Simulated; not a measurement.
Write a Python script for the program through its Python package that makes a single point from an input written key by key of C₄H₈ClO, SMILES CO[C](C)CCl. Use: B3LYP, cc-pVDZ basis, multiplicity 2.

`c4h8clo.yaml`
```yaml
crystal:
  periodic: [false, false, false]
  atoms:
    - { symbol: C, position_ang: [1.9986, -0.4756, 0.0599] }
    - { symbol: O, position_ang: [0.7856, -0.3579, 0.7604] }
    - { symbol: C, position_ang: [-0.1812, 0.0909, -0.1544] }
    - { symbol: C, position_ang: [-0.7273, 1.4447, 0.2987] }
    - { symbol: C, position_ang: [-1.2855, -0.9583, -0.299] }
    - { symbol: Cl, position_ang: [-2.3038, -0.6062, -1.7184] }
    - { symbol: H, position_ang: [1.9181, -1.2241, -0.7609] }
    - { symbol: H, position_ang: [2.3279, 0.5094, -0.3424] }
    - { symbol: H, position_ang: [2.7802, -0.83, 0.7628] }
    - { symbol: H, position_ang: [-1.4508, 1.8389, -0.4447] }
    - { symbol: H, position_ang: [0.1087, 2.1697, 0.3872] }
    - { symbol: H, position_ang: [-1.228, 1.3519, 1.2862] }
    - { symbol: H, position_ang: [-0.8264, -1.958, -0.4507] }
    - { symbol: H, position_ang: [-1.9161, -0.9953, 0.615] }
magnetization:
  spin_polarized: true
  initial_magnetization: 1
basis:
  gaussian: { orbitals: cc-pVDZ }
hamiltonian:
  xc: b3lyp
```

`deck_c4h8clo.py`:
```python
"""C4H8ClO through the session interface."""

import dft as az


def main() -> None:
    session = az.Session.from_deck("c4h8clo.yaml")
    r = session.plan(threads=1).execute().report

    print("reference energy %16.6f eV" % r["reference_energy_ev"])
    print("total energy     %16.6f eV" % r["free_energy_ev"])
    print("occupied orbitals outside the frozen core (up, down):", r["n_occupied"], " frozen:", r["n_frozen"], " virtual:", r["n_virtual"])
    symbols = ["C", "O", "C", "C", "C", "Cl", "H", "H", "H", "H", "H", "H", "H", "H"]


if __name__ == "__main__":
    main()
```

```console
$ python deck_c4h8clo.py
reference energy    -18846.855016 eV
total energy        -18846.855016 eV
occupied orbitals outside the frozen core (up, down): [29, 28]  frozen: 0  virtual: [99, 100]
```

Reading the output:
- Total energies depend on the basis set; only differences at equal settings carry meaning.
- The geometry is a force-field or estimated start, not a minimum of this method, and the basis set is short of its limit.
- Timing: 5.9 s on 1 thread of INTEL(R) XEON(R) PLATINUM 8581C CPU @ 2.30GHz (Emerald Rapids) (shared host), peak memory 0.45 GiB.
